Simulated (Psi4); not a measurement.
**C4H8 (isobutene): M06-2X/def2-TZVP (density fitting with cc-pvtz-jkfit, sweep point 4)**

What is the vertical electron affinity of C4H8 (isobutene) at M06-2X/def2-TZVP (density fitting with cc-pvtz-jkfit, sweep point 4)? 

Program for the calculation: Psi4 1.11.

6 further runs of the same task are left out: 4 that didn't finish, 2 set aside as unsound or not needed.

## 1. Starting point

C4H8: 12 atoms, total charge 0, spin state singlet. SMILES: `C=C(C)C`. The coordinates come from a PBE0-D4/def2-TZVP relaxation.

Bond lengths: C1–C2 1.329 Å, C2–C3 1.496 Å, C2–C4 1.496 Å, C1–H5 1.085 Å, C1–H6 1.085 Å, C3–H7 1.095 Å, C3–H8 1.091 Å, C3–H9 1.095 Å, C4–H10 1.095 Å, C4–H11 1.091 Å, C4–H12 1.095 Å. Some angles: C1–C2–C3 122.2°, C1–C2–C4 122.2°, C3–C2–C4 115.7°, C2–C1–H5 121.4°, C2–C1–H6 121.4°, C2–C3–H7 110.8°, C2–C3–H8 111.8°, C2–C3–H9 110.8°, C2–C4–H10 110.8°, C2–C4–H11 111.8°.

## 2. A single-point energy at M06-2X/def2-TZVP (density fitting with cc-pvtz-jkfit, sweep point 4)

Contents of c4h8.dat:

```
memory 1600 MB

molecule {
  0 1
  C     -0.574120     1.411480    -0.250890
  C     -0.080110     0.196690    -0.034980
  C      0.052960    -0.375770     1.340390
  C      0.379100    -0.686080    -1.151630
  H     -0.665480     1.815140    -1.253360
  H     -0.904100     2.041770     0.567700
  H     -0.516670    -1.306910     1.430310
  H     -0.299190     0.318290     2.104310
  H      1.096630    -0.627710     1.556930
  H     -0.178340    -1.628870    -1.155760
  H      0.254300    -0.208180    -2.123920
  H      1.435040    -0.949860    -1.029100
  symmetry c1
}

set basis def2-TZVP
set reference rks
set puream true
set scf_type df
set dft_radial_points 99
set dft_spherical_points 590
set df_basis_scf cc-pvtz-jkfit

energy('m06-2x')
```

On the command line:

```sh
$ psi4 -i c4h8.dat -o c4h8.out -n 1
```

c4h8.out:

```text
[...]
  Running in c1 symmetry.
[...]
  Nuclear repulsion =  120.176034512544092
[...]
  Multiplicity = 1
[...]
  Nalpha       = 16
  Nbeta        = 16
[...]
    Number of basis functions: 172
[...]
   @DF-RKS iter   1:  -156.82265186965125   -2.38570e-01   4.98943e-03 DIIS/ADIIS
[...]
   @DF-RKS iter   8:  -157.19657109340605   -4.93017e-08   3.14559e-07 DIIS
[...]
    Orbital Energies [Eh]
    ---------------------
    Doubly Occupied:
       1A    -10.543558     2A    -10.527528     3A    -10.527511
       4A    -10.517138     5A     -0.909656     6A     -0.784993
       7A     -0.770194     8A     -0.599305     9A     -0.523468
      10A     -0.513028    11A     -0.501573    12A     -0.449275
      13A     -0.433157    14A     -0.425243    15A     -0.397486
      16A     -0.303330
[...]
  @DF-RKS Final Energy:  -157.19657109340605
   => Energetics <=
    Nuclear Repulsion Energy =            120.1760345125440921
    One-Electron Energy =                -447.5336805504826998
    Two-Electron Energy =                 182.0464943075823783
    DFT Exchange-Correlation Energy =     -11.8854193630498326
    Empirical Dispersion Energy =           0.0000000000000000
    VV10 Nonlocal Energy =                  0.0000000000000000
    Total Energy =                       -157.1965710934060496
[...]
 Multipole Moments:
 ------------------------------------------------------------------------------------
     Multipole            Electronic (a.u.)      Nuclear  (a.u.)        Total (a.u.)
 ------------------------------------------------------------------------------------
 L = 1.  Multiply by 2.5417464519 to convert [e a0] to [Debye]
 Dipole X            :         -0.4560955            0.5349890            0.0788935
 Dipole Y            :          1.1212444           -1.3155160           -0.1942716
 Dipole Z            :         -0.1993216            0.2338354            0.0345138
 Magnitude           :                                                    0.2125014
[...]
```

It took 2.1 min on 1 thread of Intel Xeon at 2.70GHz, shared host; peak memory 1.4 GiB.

## 3. The doublet anion

Contents of c4h8.inp:

```
memory 1.6 GB

molecule {
  -1 2
  C     -0.574120     1.411480    -0.250890
  C     -0.080110     0.196690    -0.034980
  C      0.052960    -0.375770     1.340390
  C      0.379100    -0.686080    -1.151630
  H     -0.665480     1.815140    -1.253360
  H     -0.904100     2.041770     0.567700
  H     -0.516670    -1.306910     1.430310
  H     -0.299190     0.318290     2.104310
  H      1.096630    -0.627710     1.556930
  H     -0.178340    -1.628870    -1.155760
  H      0.254300    -0.208180    -2.123920
  H      1.435040    -0.949860    -1.029100
  symmetry c1
}

set reference uks
set puream true
set scf_type df
set dft_radial_points 99
set dft_spherical_points 590
set df_basis_scf cc-pvtz-jkfit
set maxiter 100

energy_value, wavefunction = energy("m06-2x/def2-TZVP", return_wfn=True)
```

On the command line:

```sh
$ psi4 -n 1 c4h8.inp c4h8.out
```

c4h8.out:

```text
[...]
  Running in c1 symmetry.
[...]
  Nuclear repulsion =  120.176034512544092
[...]
  Multiplicity = 2
[...]
  Nalpha       = 17
  Nbeta        = 16
[...]
    Number of basis functions: 172
[...]
   @DF-UKS iter   1:  -156.43358037446774    1.50501e-01   6.42222e-03 DIIS/ADIIS
[...]
   @DF-UKS iter  10:  -157.10319699142730   -7.66000e-07   7.91485e-07 DIIS
[...]
   @S^2 Observed:                7.525684422E-01
[...]
    Orbital Energies [Eh]
    ---------------------
    Alpha Occupied:
       1A    -10.332520     2A    -10.332510     3A    -10.271458
       4A    -10.260263     5A     -0.685608     6A     -0.585107
       7A     -0.545870     8A     -0.383223     9A     -0.306171
      10A     -0.305904    11A     -0.305740    12A     -0.256178
      13A     -0.230730    14A     -0.208995    15A     -0.177051
      16A     -0.087980    17A      0.130524
    Alpha Virtual:
      18A      0.231413    19A      0.273276    20A      0.291423
      21A      0.303469    22A      0.308231    23A      0.330072
      24A      0.346607    25A      0.347421    26A      0.370809
[...]
  @DF-UKS Final Energy:  -157.10319699142730
   => Energetics <=
    Nuclear Repulsion Energy =            120.1760345125440921
    One-Electron Energy =                -454.3760914578278971
    Two-Electron Energy =                 189.1142290971769455
    DFT Exchange-Correlation Energy =     -12.0173691433204528
    Empirical Dispersion Energy =           0.0000000000000000
    VV10 Nonlocal Energy =                  0.0000000000000000
    Total Energy =                       -157.1031969914272963
[...]
 Multipole Moments:
 ------------------------------------------------------------------------------------
     Multipole            Electronic (a.u.)      Nuclear  (a.u.)        Total (a.u.)
 ------------------------------------------------------------------------------------
 L = 1.  Multiply by 2.5417464519 to convert [e a0] to [Debye]
 Dipole X            :         -0.2078043            0.5349890            0.3271846
 Dipole Y            :          0.5072263           -1.3155160           -0.8082897
 Dipole Z            :         -0.0903718            0.2338354            0.1434637
 Magnitude           :                                                    0.8837216
[...]
```

Run time: 4.5 min. Hardware: 1 thread of Intel Xeon at 2.70GHz, shared host; peak memory 1.4 GiB.

## 4. What came out

At M06-2X/def2-TZVP (density fitting with cc-pvtz-jkfit, sweep point 4):

```
                                         quantity          value
                       singlet C4H8: total energy  -157.19657 Eh
                      singlet C4H8: dipole moment         0.54 D
                        singlet C4H8: HOMO energy       -8.25 eV
                        singlet C4H8: LUMO energy        1.46 eV
                      singlet C4H8: HOMO–LUMO gap        9.71 eV
                      doublet anion: total energy  -157.10320 Eh
doublet anion: HOMO energy (highest over α and β)        3.55 eV
 doublet anion: LUMO energy (lowest over α and β)        5.93 eV
                              doublet anion: ⟨S²⟩          0.753
vertical electron affinity (to the doublet anion)      -2.541 eV
```

**Reading.** The anion lies 2.54 eV (59 kcal/mol) above the neutral: the electron isn't bound at this level, and such a value depends on the basis. Without diffuse functions anions come out too high. The HOMO (doublet anion) lies at positive energy, 3.55 eV; only total energies tell whether the electron is bound.
